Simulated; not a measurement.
Harmonic frequencies (cm⁻¹) at PBE0-D4/def2-TZVP from the program: 231, 284, 284, 298, 298, 368, 403, 403, 589, 836, 940, 940, 967, 1051, 1051, 1181, 1268, 1268, 1395, 1396, 1421, 1458, 1474, 1474, 1487, 1487, 1506, 3047, 3047, 3055, 3124, 3124, 3131, 3145, 3149, 3149.

**Question.** Which molecule is it?
A. `CC(C)CCl`
B. `CCC(C)Cl`
C. `CCCCCl`
D. `CC(C)(C)Cl`

**Answer.** D.

Wall times of runs on species here: PBE0-D4/def2-TZVP vibrational analysis (4 runs), 2 to 5 min each. They ran on 4 threads of various Arm Neoverse and Intel Xeon processors. Shared hosts; development build.
